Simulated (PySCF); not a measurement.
Highest orbital energy against ionisation energy along group 16

Calculated with PySCF 2.14, no spin-orbit coupling. Each cell gives −ε(HOMO) / ΔSCF in eV; NIST values include spin-orbit coupling, (s) semi-empirical, (t) theoretical.

| species | UHF | LDA | PBE | PBE0 | r2SCAN | NIST (lowest levels) |
| --- | --- | --- | --- | --- | --- | --- |
| O (aug-cc-pwCVDZ, non-relativistic) | 14.147 / 12.049 | 7.403 / 14.012 | 7.547 / 14.052 | 9.437 / 13.851 | 7.876 / 13.722 | 13.618 |
| S (aug-cc-pwCVDZ, non-relativistic) | 10.220 / 9.223 | 6.130 / 10.576 | 6.110 / 10.427 | 7.368 / 10.401 | 6.355 / 10.368 | 10.360 |
| Se (aug-cc-pwCVDZ-PP with ECP10MDF, ECP) | 9.344 / 8.508 | 5.737 / 9.839 | 5.635 / 9.589 | 6.784 / 9.580 | 5.918 / 9.642 | 9.752 |
| Te (aug-cc-pwCVDZ-PP with ECP28MDF, ECP) | 8.375 / 7.703 | 5.342 / 8.987 | 5.200 / 8.705 | 6.215 / 8.705 | 5.438 / 8.728 | 9.010 |
| Po (aug-cc-pwCVDZ-PP with ECP60MDF, ECP) | 7.850 / 7.238 | 5.096 / 8.595 | 4.917 / 8.283 | 5.866 / 8.265 | 5.117 / 8.238 | 8.418 |

How far is −ε(HOMO) from ΔSCF on average for each method, and why?

UHF 1.04 eV; LDA -4.46 eV; PBE -4.33 eV; PBE0 -3.03 eV; r2SCAN -4.00 eV. Hartree-Fock orbital energies lack relaxation and so exceed the ΔSCF value; semilocal functionals have convex E(N) from self-interaction, so their HOMO lies far too high; exact exchange moves hybrids part of the way back.
